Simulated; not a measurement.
Input for the program: R-PBE0/def2-TZVPPD on C3H8 (a complex). Files ending in .json are basis or fitting sets from the Basis Set Exchange.

Input:
```yaml
crystal:
  periodic: [false, false, false]
  atoms:
    - {symbol: C, position_ang: [0.01115426, -0.01386974, -0.44916871]}
    - {symbol: H, position_ang: [0.57465502, 0.14076704, 0.46940554]}
    - {symbol: H, position_ang: [0.58796746, 0.34760544, -1.29957537]}
    - {symbol: H, position_ang: [-0.19266256, -1.07662218, -0.57515471]}
    - {symbol: H, position_ang: [-0.93059133, 0.53087423, -0.39220906]}
    - {symbol: C, position_ang: [-0.52128895, 0.01904397, 3.25567738]}
    - {symbol: C, position_ang: [0.50442290, 0.00434793, 4.09371173]}
    - {symbol: H, position_ang: [-0.91165588, -0.89047968, 2.81571247]}
    - {symbol: H, position_ang: [-1.01205442, 0.94191957, 2.97136353]}
    - {symbol: H, position_ang: [0.89533205, 0.91473358, 4.53195245]}
    - {symbol: H, position_ang: [0.99576270, -0.91882124, 4.37652890]}
basis:
  gaussian:
    orbitals: def2-TZVPPD.json
hamiltonian:
  xc: {name: PBE0}
scf: {lower_state_search: off}
```

Question: What total energy does the run end on?

Answer: -118.9893 hartree.
